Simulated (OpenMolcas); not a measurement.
# NH+ (SMILES [NH+]): levels of theory compared

Aim: a comparison of 6 runs (ROHF/6-31G**, U-r2SCAN/6-31G**, UM06-2X/6-31G**, UPBE0/6-31G**, USVWN5/6-31G**, ROCCSD(T)/6-31G**) of NH+. 

The calculation is run with OpenMolcas 26.06.

### Step 1. The system as given

The species is NH+ (2 atoms), meant as a doublet with charge +1. As SMILES, `[NH+]`. The N1–H2 distance was set to 1.639 Å, away from the relaxed value.

### Step 2. The energy at ROHF/6-31G(d,p) (spherical functions) (run 1)

The input, input.xyz:

```xyz
2

N      0.000000     0.000000    -0.546350
H      0.000000     0.000000     1.092650
```

The input, step1.inp:

```
* HN Hartree-Fock

&gateway
  baslib = $CurrDir
  coord = input.xyz
  basis = 6-31Gss
  group = NoSym

&seward

&scf
  uhf
  charge = 1
  spin = 2
  prorbitals = 1 1

&rasscf
  fileorb = $Project.UnaOrb
  spin = 2
  nactel = 1 0 0
  inactive = 3
  ras2 = 1
  outorbitals = Canonical
  orblisting = Nothing
```

The basis set 6-31G** is read from a file made from the Basis Set Exchange's data (not shown).

Launch:

```console
$ export MOLCAS_MEM=1860
$ pymolcas step1.inp > step1.log
```

The program printed:

```text
--- Start Module: gateway ---
[...]
--- Stop Module: gateway /rc=_RC_ALL_IS_WELL_ ---
[...]
      Basis functions           19
[...]
--- Start Module: scf ---
[...]
       Convergence after  23 Iterations
[...]
::    Total SCF energy                                -54.4092798300
[...]
      Total spin, S                                     0.6432197418
[...]
--- Stop Module: scf /rc=_RC_ALL_IS_WELL_ ---
[...]
--- Start Module: rasscf ---
[...]
      Number of active orbitals                  1
[...]
      Spin quantum number                      0.5
[...]
      Active orbitals                            1
[...]
      Number of CSFs                             1
[...]
      Number of root(s) required                 1
[...]
      Convergence after  9 iterations
[...]
      printout of CI-coefficients larger than  0.05 for root  1
      energy=     -54.396753
      conf/sym  1     Coeff  Weight
             1  u   1.00000 1.00000
      Natural orbitals and occupation numbers for root  1
      sym 1:   1.000000
      ************************************************************************************************************************
      *                                                    Final results                                                     *
[...]
::    RASSCF root number  1 Total energy:    -54.39675250
[...]
      Total electronic charge=    7.000000
      Total            charge=    1.000000
[...]
      Dipole Moment (debye):
      Origin of the operator (angstrom)=    0.0000    0.0000   -0.4363
                   X= -1.1128E-13               Y= -9.0734E-13               Z=  3.7590E+00           Total=  3.7590E+00
      Center of Charge (angstrom)
[...]
--- Stop Module: rasscf /rc=_RC_ALL_IS_WELL_ ---
[...]
```

It took 4.2 s on 1 thread of Intel Xeon Platinum 8259CL at 2.50GHz (Skylake/Cascade Lake), shared host; peak memory 0.37 GiB.

### Step 3. A single-point energy at U-r2SCAN/6-31G(d,p) (spherical functions) (run 2)

input.xyz is that of step 2.

The input, calc.input:

```
>>> EXPORT MOLCAS_PRINT=2
&gateway
baslib
$CurrDir
coord
input.xyz
basis
6-31Gss
group
NoSym
&seward
gridinput
Grid=UltraFine
End of Grid
&scf
uhf
charge
1
spin
2
ksdft
2
1.0 MGGA_X_R2SCAN
1.0 MGGA_C_R2SCAN
thresholds
1e-10 1e-07 1e-07 1e-05
prorbitals
1 1
```

The basis set 6-31G** is read from a file made from the Basis Set Exchange's data (not shown).

Launch:

```console
$ export MOLCAS_MEM=1860
$ pymolcas calc.input > calc.log
```

The program printed:

```text
--- Start Module: gateway ---
[...]
--- Stop Module: gateway /rc=_RC_ALL_IS_WELL_ ---
--- Start Module: seward ---
[...]
      Basis functions           19
--- Stop Module: seward /rc=_RC_ALL_IS_WELL_ ---
--- Start Module: scf ---
[...]
       Convergence after  46 Iterations
[...]
::    Total KS-DFT energy                             -54.6156245472
[...]
      Total spin, S                                     0.5268222738
[...]
      Total electronic charge=    7.000000
      Total            charge=    1.000000
[...]
      Dipole Moment (debye):
      Origin of the operator (angstrom)=    0.0000    0.0000   -0.4363
                   X=  3.5608E-09               Y=  3.0789E-09               Z=  3.0493E+00           Total=  3.0493E+00
      Center of Charge (angstrom)
[...]
--- Stop Module: scf /rc=_RC_ALL_IS_WELL_ ---
[...]
```

Wall time 18 s (1 thread of Intel Xeon Platinum 8259CL at 2.50GHz (Skylake/Cascade Lake), shared host); peak memory 0.37 GiB.

Runs 3 to 4 aren't shown in full; the table further down has their settings and results.

### Step 4. A single-point energy at USVWN5/6-31G(d,p) (spherical functions) (run 5)

input.xyz is that of step 3.

The input, calc.input:

```
&GATEWAY
  BasLib=$CurrDir
  Coord=input.xyz
  Basis=6-31Gss
  Group=NoSym

&SEWARD
  GridInput
  Grid=UltraFine
  End of Grid

&SCF
  UHF
  Charge=1
  Spin=2
  KSDFT=SVWN5
  Thresholds=1e-10 1e-07 1e-07 1e-05
  PrOrbitals=1 1
```

The basis set 6-31G** is read from a file made from the Basis Set Exchange's data (not shown).

Launch:

```console
$ export MOLCAS_MEM=1860
$ pymolcas calc.input > calc.log
```

The program printed:

```text
--- Start Module: gateway ---
[...]
--- Stop Module: gateway /rc=_RC_ALL_IS_WELL_ ---
--- Start Module: seward ---
[...]
      Basis functions           19
--- Stop Module: seward /rc=_RC_ALL_IS_WELL_ ---
[...]
--- Start Module: scf ---
[...]
       Convergence after  30 Iterations
[...]
::    Total KS-DFT energy                             -54.1700522436
[...]
      Total spin, S                                     0.5077968523
[...]
      Total electronic charge=    7.000000
      Total            charge=    1.000000
[...]
      Dipole Moment (debye):
      Origin of the operator (angstrom)=    0.0000    0.0000   -0.4363
                   X=  3.9316E-15               Y=  6.4874E-12               Z=  3.1159E+00           Total=  3.1159E+00
      Center of Charge (angstrom)
[...]
--- Stop Module: scf /rc=_RC_ALL_IS_WELL_ ---
[...]
```

It took 9 s on 1 thread of Intel Xeon Platinum 8259CL at 2.50GHz (Skylake/Cascade Lake), shared host; peak memory 0.37 GiB.

### Step 5. The energy at ROCCSD(T)/6-31G(d,p) (spherical functions) (run 6)

input.xyz is that of step 4.

The input, calc.input:

```
* HN CCSD(T)
&GATEWAY
BASLIB = $CurrDir
COORD = input.xyz
BASIS = 6-31Gss
GROUP = NoSym
&SEWARD
&SCF
UHF
CHARGE = 1
SPIN = 2
THRESHOLDS = 1e-10 1e-07 1e-07 1e-05
PRORBITALS = 1 1
&RASSCF
FILEORB = $Project.UnaOrb
SPIN = 2
NACTEL = 1 0 0
INACTIVE = 3
RAS2 = 1
OUTORBITALS = Canonical
ORBLISTING = Nothing
&MOTRA
JOBIPH
FROZEN = 1
&CCSDT
CCT
TRIPLES = 3
ITERATIONS = 80
ACCURACY = 1e-08
EXTRAPOLATION = 5 4
```

The basis set 6-31G** is read from a file made from the Basis Set Exchange's data (not shown).

Launch:

```console
$ export MOLCAS_MEM=1860
$ pymolcas calc.input > calc.log
```

The program printed:

```text
--- Start Module: gateway ---
[...]
--- Stop Module: gateway /rc=_RC_ALL_IS_WELL_ ---
[...]
      Basis functions           19
[...]
       Convergence after  24 Iterations
[...]
::    Total SCF energy                                -54.4092798300
[...]
      Total spin, S                                     0.6432197416
[...]
      Number of active orbitals                  1
[...]
      Spin quantum number                      0.5
[...]
      Active orbitals                            1
[...]
      Number of CSFs                             1
[...]
      Number of root(s) required                 1
[...]
      Convergence after  9 iterations
[...]
      printout of CI-coefficients larger than  0.05 for root  1
      energy=     -54.396753
      conf/sym  1     Coeff  Weight
             1  u   1.00000 1.00000
      Natural orbitals and occupation numbers for root  1
      sym 1:   1.000000
      ************************************************************************************************************************
      *                                                    Final results                                                     *
[...]
::    RASSCF root number  1 Total energy:    -54.39675250
[...]
      Total electronic charge=    7.000000
      Total            charge=    1.000000
[...]
      Dipole Moment (debye):
      Origin of the operator (angstrom)=    0.0000    0.0000   -0.4363
                   X= -1.1265E-13               Y= -7.9165E-13               Z=  3.7590E+00           Total=  3.7590E+00
      Center of Charge (angstrom)
[...]
--- Start Module: motra ---
[...]
--- Start Module: ccsdt ---
[...]
      Convergence after                    23  Iterations
      Total energy (diff) :     -54.53081512      -0.00000000
[...]
 METHOD                       : CCSD+T(CCSD)+<T3(1)WT1>+<T3(1)UT2> = CCSD(T)
[...]
       CCSD     =       -54.5308151184454
[...]
```

It took 4.5 s on 1 thread of Intel Xeon Platinum 8259CL at 2.50GHz (Skylake/Cascade Lake), shared host; peak memory 0.37 GiB.

### Step 6. All runs side by side

```tsv
run	level	integration grid	SCF convergence threshold	frozen core orbitals	energy (Eh)	wall time
1	ROHF/6-31G** (spherical functions)	–	–	–	-54.396752	4.2 s
2	U-r2SCAN/6-31G** (spherical functions)	UltraFine	1e-10	–	-54.615625	18 s
3	UM06-2X/6-31G** (spherical functions)	UltraFine	1e-10	–	-54.626999	31 s
4	UPBE0/6-31G** (spherical functions)	UltraFine	1e-10	–	-54.585597	7.5 s
5	USVWN5/6-31G** (spherical functions)	UltraFine	1e-10	–	-54.170052	9 s
6	ROCCSD(T)/6-31G** (spherical functions)	–	1e-10	1	-54.533727	4.5 s
```

### Step 7. Summary of results

```
             quantity         value
  run 6: total energy  -54.53373 Eh
run 6: (T) correction     -2.91 mEh
```

In words: Totals of different functionals can't be ranked against each other. All runs together took 75 s, the longest 31 s.
